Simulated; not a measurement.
in.yaml

```yaml
crystal:
  periodic: [false, false, false]
  atoms:
    - {symbol: B, position_ang: [-0.021074, 0.021143, 0.045658]}
    - {symbol: H, position_ang: [0.228959, 0.278490, 0.605184]}
    - {symbol: H, position_ang: [-0.278154, -0.228049, 0.605682]}
    - {symbol: H, position_ang: [-0.270811, 0.270609, -0.517557]}
    - {symbol: H, position_ang: [0.546044, -0.547826, -1.183031]}
basis:
  gaussian: {orbitals: 6-31G}
total_charge: 1
magnetization: {spin_polarized: true, initial_magnetization: 2}
correlation: {method: mp2, electrons: outside_noble_gas}
```

```sh
$ dft run in.yaml --threads 1 --pin off --events-out ev --progress --plain --max-ram 2393MiB
```

Task: How does this run end?

Result: Converged. The input was made wrong on purpose (coordinates in the wrong unit), so the run isn't a sound calculation of what was asked.
```
254 factors; integrals over basis functions are off by at most 2.5e-4 eV
mean field evaluation 1: about -687.4478 eV, gradient 1.1e1 eV
mean field evaluation 2: about -687.4512 eV, gradient 1.1e1 eV
mean field evaluation 4: about -688.5930 eV, gradient 1.3e0 eV
mean field evaluation 8: about -688.6414 eV, gradient 5.0e-3 eV
mean field -688.64135120 eV, -25.3071028789 hartree, gradient 4.0e-6 eV, S^2 2.007886; 0 other end points of the search recorded, 0 dependent functions left out
1 core orbitals not correlated: weight in the atoms' cores, before any rotation towards them, 1.000 or more for the frozen orbitals, at most 0.000 for the correlated occupied ones
reference -688.64135120 eV, -25.3071028789 hartree; 4, 2 occupied and 12, 14 virtual orbitals, 254 factors
second order -1.04726815 eV of doubles, -0.00000000 eV of singles
Total energy: -689.68861935 eV, -25.3455892735 hartree
```

Run time: the MP2/6-31G run behind this (5 atoms in its input) took 0.09 s on one thread of Arm Neoverse V1. The host was shared with other jobs. The program was a development build.
